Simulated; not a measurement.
# HSi–BH, quartet along the distance Si1-B2

Starting geometry (PBE0/def2-TZVP stationary point for this spin, not checked as a minimum):

```xyz
4

Si    0.0000   -0.0471    0.5518
B     0.0000   -0.0605   -1.3633
H     0.0000    1.1711    1.4474
H     0.0000    0.7893   -2.2001
```

From there B2, H4 move together along the line of the two atoms named below, all else staying in place; atoms are numbered as listed. Energies are in kcal/mol, counted from the starting geometry at the same level.

Basis cc-pVDZ. Correlated methods freeze the noble-gas cores. R marks a restricted (for open shells ROHF) determinant, U an unrestricted one. Active spaces: valence = (9e, 10o) chosen from the atoms' valence shells.

Unrestricted rows (U) aren't spin-pure: their determinants' ⟨S²⟩ exceeds S(S+1) by up to 0.13, so they mix in states of higher spin. For open shells CISD is restricted-active-space CI with the open shells as a complete middle space. The largest doubles amplitude grows up the series, to 0.48: the determinant mixes near-degenerate terms, and the last step may understate the doubt. Runs in a small pair space aren't shown, since their orbitals change along the scan.

Full CI isn't at hand for all of this; RCCSDTQ serves as the reference, and is uncertain by the last step of the cluster series or more. The frozen core follows each run's orbitals, which can shift R against U totals by a few meV.

| distance Si1-B2 (Å) | RCCSDTQ | error RHF | error UMP2 | error CISD | error BCCD(T) | error UCCSDT(Q) | error CASSCF (valence space) |
| --- | --- | --- | --- | --- | --- | --- | --- |
| 1.745 | 10.8 | -0.4 | -0.9 | -0.5 | -0.1 | 0.0 | 0.3 |
| 1.915 | 0.0 | 0.0 | 0.0 | 0.0 | 0.0 | 0.0 | 0.0 |
| 2.095 | 2.6 | 0.5 | 1.1 | 0.6 | 0.1 | 0.0 | -0.4 |
| 2.698 | 38.3 | 4.7 | 6.7 | 3.3 | 1.2 | 0.0 | -1.6 |
| 3.536 | 68.7 | -5.3 | 5.6 | 2.0 | 2.2 | 0.1 | -2.8 |
| 5.088 | 74.4 | -10.3 | 1.3 | -1.3 | -0.3 | 0.1 | -7.2 |

Errors are those of relative energies. In total energy the starting point itself misses RCCSDTQ by: RHF 106.0, UMP2 25.2, CISD 9.5, BCCD(T) 1.0, UCCSDT(Q) 0.0, CASSCF (valence space) 68.4 kcal/mol.

Spread of the error over the points with a reference, to 5.088 Å (largest less smallest): UCCSDT(Q) 0.2, BCCD(T) 2.5, CISD 4.6, CASSCF (valence space) 7.6, UMP2 7.7, RHF 15.0 kcal/mol.

Going outwards, the relative energy of BCCD(T) first misses by more than 1.0 kcal/mol at 2.698 Å.

CASSCF lacks dynamic correlation, of which the bound molecule has more, so its curve rises 7.2 kcal/mol too little out to 5.088 Å.

Cost: 120 timed runs behind this (inputs of 4 atoms) needed 0.25 s to 5.4 min of wall time each (median 3.6 s), on 1 to 2 threads of AMD EPYC 7R13, plus one NVIDIA H100 GPU for 12 of the runs. For example: PBE/cc-pVDZ (6 runs), 0.61 to 9.5 s each on one thread; PBE0/cc-pVDZ (6 runs), 0.79 to 3.2 s each on one thread; BCCD(T)/cc-pVDZ (6 runs), 1.4 to 11 s each on one thread; CCSD(T)/cc-pVDZ (12 runs), 1.1 to 19 s each on one thread; CCSDT(Q)/cc-pVDZ (12 runs), 11 to 65 s each on one thread; CCSDTQ/cc-pVDZ (6 runs), 20 s to 5.4 min each on one NVIDIA H100 GPU, with 2 threads. This isn't a like-for-like benchmark. The hosts and some GPUs were shared, so the times are rough. The program was a development build.
